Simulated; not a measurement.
# H3OSi: rigid scan of one bond length in Python

How does the energy of H3OSi change as one bond is stretched? Aim: a rigid scan of one bond length, for H3OSi, run from a script. SMILES: [O][SiH3].

Program: an electronic-structure code, driven from Python. Level of theory: CAM-B3LYP/def2-SVP. These are calculated values, not measurements.

## Step 1: Starting point

Bond lengths: O1–Si2 1.530 Å, Si2–H3 1.490 Å, Si2–H4 1.494 Å, Si2–H5 1.496 Å. Angles: O1–Si2–H3 115.3°, O1–Si2–H4 114.5°, O1–Si2–H5 114.3°, H3–Si2–H4 104.6°, H3–Si2–H5 104.2°, H4–Si2–H5 102.6°.

The script holds or builds the structure itself.

## Step 2: The code

run_scan.py

```python
# -*- coding: utf-8 -*-
"""Potential curve of H3OSi along one bond."""

import dft as az
import matplotlib.pyplot as plt
import numpy as np

GEOMETRY = """
O    -1.41661    0.26785    0.69021
Si   -0.06585    0.00784    0.01987
H    -0.12065   -0.24240   -1.44749
H     0.68589   -1.15926    0.57293
H     0.91721    1.12596    0.16448
"""

h3osi = az.Crystal.molecule()
for line in GEOMETRY.strip().splitlines():
    symbol, *xyz = line.split()
    h3osi = h3osi.atom(symbol, [float(v) for v in xyz])

symbols = [site.symbol for site in h3osi.cartesian_sites]
start = np.array([site.position_ang for site in h3osi.cartesian_sites])
axis = (start[0] - start[1]) / np.linalg.norm(start[0] - start[1])
moving = [0]
lengths, energies = [1.347, 1.408, 1.469, 1.53, 1.591, 1.653, 1.714, 1.806], []
for length in lengths:
    xyz = start.copy()
    xyz[moving] += (length - np.linalg.norm(start[0] - start[1])) * axis
    point = az.Crystal.molecule()
    for symbol, place in zip(symbols, xyz):
        point = point.atom(symbol, place.tolist())
    calculation = (
        point.calculation()
        .basis(gaussian="def2-SVP")
        .functional("cam_b3lyp")
        .spin("collinear", total=1)
    )
    report = calculation.run(threads=1).report
    energies.append(report["free_energy_ev"])
    print(f"r = {length:6.3f} A  E = {energies[-1]:.5f} eV  <S^2> = {abs(report['mean_field']['state']['spin_squared']):.3f}")

# quartic fit about the minimum
fit = np.polynomial.Polynomial.fit(lengths, np.array(energies) - min(energies), 4).convert()
roots = [r.real for r in fit.deriv().roots() if abs(r.imag) < 1e-9 and fit.deriv(2)(r.real) > 0]
r_e = min(roots, key=lambda r: abs(r - lengths[int(np.argmin(energies))]))
print(f"minimum of the fit at {r_e:.4f} A, force constant {fit.deriv(2)(r_e):.2f} eV/A^2")
plt.figure(figsize=(4.5, 3))
plt.plot(lengths, np.array(energies) - min(energies), "o-")
plt.xlabel("bond length (A)")
plt.ylabel("E - E(min) (eV)")
plt.tight_layout()
plt.savefig("scan.png", dpi=100)
```

## Step 3: The input behind the calls

The engine receives this input (first run):

```yaml
crystal:
  periodic: [false, false, false]
  atoms:
    - { symbol: O, position_ang: [-1.254892710336116, 0.2367207746116953, 0.6099547600215525] }
    - { symbol: Si, position_ang: [-0.06585, 0.00784, 0.01987] }
    - { symbol: H, position_ang: [-0.12065, -0.2424, -1.44749] }
    - { symbol: H, position_ang: [0.68589, -1.15926, 0.57293] }
    - { symbol: H, position_ang: [0.91721, 1.12596, 0.16448] }
basis:
  gaussian:
    orbitals: def2-SVP
hamiltonian:
  xc: cam_b3lyp
magnetization:
  spin_polarized: true
  initial_magnetization: 1.0
```

## Step 4: Running it

Run with:

```console
$ python run_scan.py
```

Output:

```text
r =  1.347 A  E = -9964.19848 eV  <S^2> = 0.762
r =  1.408 A  E = -9965.31517 eV  <S^2> = 0.760
r =  1.469 A  E = -9966.04927 eV  <S^2> = 0.759
r =  1.530 A  E = -9966.50398 eV  <S^2> = 0.757
r =  1.591 A  E = -9966.75305 eV  <S^2> = 0.756
r =  1.653 A  E = -9966.85039 eV  <S^2> = 0.755
r =  1.714 A  E = -9966.83242 eV  <S^2> = 0.754
r =  1.806 A  E = -9966.65507 eV  <S^2> = 0.754
minimum of the fit at 1.6736 A, force constant 26.13 eV/A^2
```

It took 34 s on 1 thread of Arm Neoverse V1, shared host; peak memory 0.22 GiB.

## Step 5: What changed from run to run

The engine's inputs for some of the other runs:

Run 3, against run 1:

```diff
@@ -4 +4 @@
-    - { symbol: O, position_ang: [-1.254892710336116, 0.2367207746116953, 0.6099547600215525] }
+    - { symbol: O, position_ang: [-1.3625862594534186, 0.25745088188907234, 0.6633997048787383] }
```

Run 4, against run 1:

```diff
@@ -4 +4 @@
-    - { symbol: O, position_ang: [-1.254892710336116, 0.2367207746116953, 0.6099547600215525] }
+    - { symbol: O, position_ang: [-1.4164330340120697, 0.26781593552776084, 0.6901221773073313] }
```

Run 5, against run 1:

```diff
@@ -4 +4 @@
-    - { symbol: O, position_ang: [-1.254892710336116, 0.2367207746116953, 0.6099547600215525] }
+    - { symbol: O, position_ang: [-1.4702798085707207, 0.2781809891664493, 0.7168446497359242] }
```

## Step 6: Run by run

From the records of these 8 runs:

```tsv
run	distance (Å)	energy from run 6 (eV)	<S²>	SCF cycles	CPU time (s)
1	1.35	2.6519	0.76	54	4.1
2	1.41	1.5352	0.76	43	3.7
3	1.47	0.8011	0.76	58	4.3
4	1.53	0.3464	0.76	45	3.8
5	1.59	0.0973	0.76	55	5.2
6	1.65	0.0000	0.75	47	3.9
7	1.71	0.0180	0.75	48	4.1
8	1.81	0.1953	0.75	39	3.7
```

## Step 7: What came out

| quantity | value |
| --- | --- |
| bond length at the fit's minimum | 1.6736 Å |
| runs compared | 8 |
| range of energy | 2.652 eV |
| lowest point, distance (Å) | 1.65 |

**Reading.** The curve has its lowest point inside the range, at 1.65. The ends stand 2.65 and 0.195 eV above it. The distance scanned is the script's pair 1, 0. What to keep in mind:
- The rest of the molecule is held rigid at a force-field or estimated start geometry, and the basis set is modest; single-reference methods fail as a bond breaks.
